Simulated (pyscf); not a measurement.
H₂N–SiH₂–OH (SMILES N[SiH2]O) + Cl–AlH–Cl (SMILES [Cl][AlH][Cl]) → HO–SiH₂–NH–Al(Cl)–Cl (SMILES O[SiH2][NH][Al]([Cl])[Cl]) + H₂ (SMILES [H][H]), a four-centre exchange (singlet surface; H–N, Al–H broken, Al–N, H–H formed). PySCF, gas phase, ωB97X-D3(BJ)/def2-SVP geometries. Energies in kcal/mol from the separated reactants.

Small-basis levels: PySCF with density fitting (MP2 with a frozen core), no dispersion term, spherical d functions. AM1 to PM7: differences of heats of formation from MOPAC, which are fitted to 298 K values and so differ in kind from electronic energies by zero-point and thermal terms. Cost: rough CPU time at the saddle relative to B3LYP/6-31G*, from one job on a shared machine.

| level | barrier | reaction energy | cost |
|---|---|---|---|
| HF/3-21G | 6.9 | -52.3 | 0.07 |
| MP2/6-31G* | 3.7 | -36.0 | 0.1 |
| BP86/6-31G* | 0.5 | -28.1 | 1 |
| PBE/6-31G* | -1.7 | -28.9 | 2 |
| B3LYP/STO-3G | -6.7 | -60.4 | 0.5 |
| B3LYP/3-21G | -6.1 | -50.1 | 0.7 |
| B3LYP/LANL2DZ | 8.1 | -31.9 | 0.6 |
| B3LYP/6-31G* | 5.1 | -27.7 | 1 |
| B3LYP/6-311+G** | 7.2 | -22.8 | 2 |
| PBE/def2-SVP | -6.6 | -29.0 | 1 |
| AM1 | 25.9 | -16.6 | – |
| PM3 | -8.0 | -83.3 | – |
| ωB97M-D3(BJ)/def2-TZVP | 1.2 | -28.0 | – |

Against the last row the barrier runs from -9.2 (PM3) to +24.7 kcal/mol (AM1). At PBE/6-31G*, B3LYP/STO-3G, B3LYP/3-21G, PBE/def2-SVP, PM3 this geometry lies under the separated reactants, which a true saddle can do where an adduct forms first. Every entry is a single point on another level's saddle. ωB97M-D3(BJ)/def2-TZVP has limits of its own. On the reactant side the descent ends in an adduct with a Al–N contact, 38.1 kcal/mol under the separated species and 35.8 kcal/mol under the saddle at ωB97X-D3(BJ)/def2-TZVP. On the product side the descent ends in HO–SiH₂–NH–Al(Cl)–Cl beside H₂, with an Al–O contact inside the larger molecule (not fully relaxed), 5.4 kcal/mol over the separated products and 25.2 kcal/mol under the saddle at ωB97X-D3(BJ)/def2-TZVP. What is counted as formed (Al–N) is already present as a longer contact in the reactant adduct; forming that adduct is a step of its own. At the saddle there is also a short Al–H contact that neither side keeps. At ωB97X-D3(BJ)/def2-TZVP the barrier from the zero used here is -2.2 kcal/mol. HO–SiH₂–NH–Al(Cl)–Cl is closed into a four-membered ring by a dative Al–O contact; Al and Si are close only because they face each other across that ring. One saddle was located; it need not be the lowest between these sides.
